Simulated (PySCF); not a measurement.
**C3H5F3 (SMILES CC(F)C(F)F): B2PLYP/STO-3G**

What is the vertical singlet–triplet gap of C3H5F3 at B2PLYP/STO-3G? The job is set up through a Python script.

The results are computed with PySCF 2.14.0.

## (1) The system as given

C3H5F3: 11 atoms, total charge 0, spin state singlet. SMILES: `CC(F)C(F)F`. Geometry: relaxed at PBE0-D4/def2-TZVP. This is one conformer, not always the lowest.

Bond lengths: C1–C2 1.504 Å, C2–F3 1.384 Å, C2–C4 1.517 Å, C4–F5 1.357 Å, C4–F6 1.352 Å, C1–H7 1.090 Å, C1–H8 1.090 Å, C1–H9 1.091 Å, C2–H10 1.096 Å, C4–H11 1.094 Å. Some angles: C1–C2–F3 110.1°, C1–C2–C4 113.7°, F3–C2–C4 106.8°, C2–C4–F5 108.9°, C2–C4–F6 111.1°, F5–C4–F6 107.7°, C1–C2–H10 111.4°, F3–C2–H10 107.4°, C4–C2–H10 107.1°, C2–C1–H7 110.5°.

## (2) A single-point energy at B2PLYP/STO-3G

Input file calc.py:

```python
from pyscf import gto, dft, mp

system = gto.M(
    atom=[
    ('C', (-0.101400, 1.165700, -0.532000)),
    ('C', (0.121700, -0.321300, -0.508300)),
    ('F', (1.396400, -0.619200, -0.957800)),
    ('C', (-0.010800, -0.936600, 0.872500)),
    ('F', (-1.308100, -0.862000, 1.263800)),
    ('F', (0.731600, -0.262000, 1.779100)),
    ('H', (0.626300, 1.670700, 0.103400)),
    ('H', (-0.002000, 1.536300, -1.552600)),
    ('H', (-1.105300, 1.398100, -0.172400)),
    ('H', (-0.586200, -0.841900, -1.162600)),
    ('H', (0.303300, -1.984900, 0.887400)),
],
    verbose=3,
    charge=0,
    max_memory=1860,
    basis='sto-3g',
)

mf = dft.RKS(system)
mf.xc = '0.53*HF + 0.47*B88, 0.73*LYP'
mf.conv_tol = 1e-10
mf.grids.level = 4
mf.kernel()
if not mf.converged:
    mf = mf.newton().run(mf.mo_coeff, mf.mo_occ)

pt = mp.MP2(mf, frozen=6).run()
etot = mf.e_tot + 0.27 * pt.e_corr
print('PT2 part  %.8f' % (0.27 * pt.e_corr))
print(f'total energy: {etot:.8f} hartree')
```

Launch:

```
$ OMP_NUM_THREADS=1 python calc.py
```

The log of the run:

```text
converged SCF energy = -410.458773691865
E(RMP2) = -410.711597791863  E_corr = -0.252824099998142
E(SCS-RMP2) = -410.733201590836  E_corr = -0.274427898971344
PT2 part  -0.06826251
total energy: -410.52703620 hartree
```

Run time: 6.6 s. Hardware: 1 thread of Arm Neoverse V2, shared host; peak memory 0.27 GiB.

## (3) The triplet, same level

Input file start.xyz:

```xyz
11

C     -0.101400     1.165700    -0.532000
C      0.121700    -0.321300    -0.508300
F      1.396400    -0.619200    -0.957800
C     -0.010800    -0.936600     0.872500
F     -1.308100    -0.862000     1.263800
F      0.731600    -0.262000     1.779100
H      0.626300     1.670700     0.103400
H     -0.002000     1.536300    -1.552600
H     -1.105300     1.398100    -0.172400
H     -0.586200    -0.841900    -1.162600
H      0.303300    -1.984900     0.887400
```

Input file run.py:

```python
from pyscf import gto, dft, mp

mol = gto.M(
    atom='start.xyz',
    basis='sto-3g',
    max_memory=1860,
    charge=0,
    spin=2,
    verbose=3,
)

ks = dft.UKS(mol, xc='0.53*HF + 0.47*B88, 0.73*LYP')
ks.grids.level = 4
ks.conv_tol = 1e-10
ks.kernel()
if not ks.converged:
    ks = ks.newton().run(ks.mo_coeff, ks.mo_occ)

pt = mp.MP2(ks, frozen=6).run()
e_final = ks.e_tot + 0.27 * pt.e_corr
print('PT2 part  %.8f' % (0.27 * pt.e_corr))
print(f'total energy: {e_final:.8f} hartree')
```

Launch:

```
$ OMP_NUM_THREADS=1 python run.py
```

The log of the run:

```text
WARN: HOMO 0.159531300295995 >= LUMO -0.329560734782549

WARN: HOMO 0.156723156234898 >= LUMO -0.00403827505396037

WARN: HOMO 0.144756945186288 >= LUMO -0.0714332310445992

WARN: HOMO 0.157088217184103 >= LUMO -0.0445614548750327

WARN: HOMO 0.13263710312735 >= LUMO -0.0381599816651984

WARN: HOMO 0.127362522905889 >= LUMO -0.0333220673692285

WARN: HOMO 0.113336149563394 >= LUMO -0.0205386681977878

WARN: HOMO 0.0861602493544295 >= LUMO -0.00543814990178215

WARN: HOMO 0.0987516679672864 >= LUMO -0.0137279986372971

WARN: HOMO 0.09287264381339 >= LUMO -0.00847149730094421

WARN: HOMO 0.0899606888225755 >= LUMO -0.00693987282327146

WARN: HOMO 0.089716701751846 >= LUMO -0.00656347384717848

WARN: HOMO 0.0904460393599485 >= LUMO -0.00730885428860784

WARN: HOMO 0.0898895297498746 >= LUMO -0.00683302771139471

WARN: HOMO 0.089909482225505 >= LUMO -0.0068553817147704

WARN: HOMO 0.0899386496541694 >= LUMO -0.0068814615052597

WARN: HOMO 0.0899050301935883 >= LUMO -0.00646002425733194

WARN: HOMO 0.0897612303059162 >= LUMO -0.00631692619124757

WARN: HOMO 0.0897113738352499 >= LUMO -0.00654488037116729

WARN: HOMO 0.0897340078971652 >= LUMO -0.00624756246816016

WARN: HOMO 0.0897165582214885 >= LUMO -0.00689906242169092

WARN: HOMO 0.0897287956744263 >= LUMO -0.00675146549835914

WARN: HOMO 0.0897223773009769 >= LUMO -0.00686014581402072

WARN: HOMO 0.0897232088288774 >= LUMO -0.00684442309560174

WARN: HOMO 0.0897219617097961 >= LUMO -0.00685558558370025

WARN: HOMO 0.0897220331615636 >= LUMO -0.00685560071152957

converged SCF energy = -410.087004354648  <S^2> = 2.0039801  2S+1 = 3.0026522
E(UMP2) = -410.332821067502  E_corr = -0.245816712854243
E(SCS-UMP2) = -410.344722951586  E_corr = -0.25771859693785
PT2 part  -0.06637051
total energy: -410.15337487 hartree
```

It took 24 s on 1 thread of Arm Neoverse V2, shared host; peak memory 0.28 GiB.

## (4) Outcome

At B2PLYP/STO-3G, 6 core orbitals frozen:

| quantity | value |
| --- | --- |
| singlet: total energy | -410.52704 Eh |
| singlet: dipole moment (SCF part) | 0.89 D |
| singlet: HOMO energy (SCF part's orbitals) | -6.88 eV |
| singlet: LUMO energy (SCF part's orbitals) | 9.77 eV |
| singlet: HOMO–LUMO gap (SCF part's orbitals) | 16.64 eV |
| triplet: total energy | -410.15337 Eh |
| triplet: dipole moment (SCF part) | 2.22 D |
| triplet: ⟨S²⟩ | 2.004 |
| vertical energy of the triplet above the singlet | 10.168 eV |

In words: At this shape the triplet lies 10.17 eV (981 kJ/mol) above the singlet. In a minimal basis such a difference can be off by several eV, whatever the method. Mulliken charges (singlet) run from -0.22 on C1 to +0.18 on C4. Mulliken charges (triplet) run from -0.22 on C1 to +0.19 on F3.
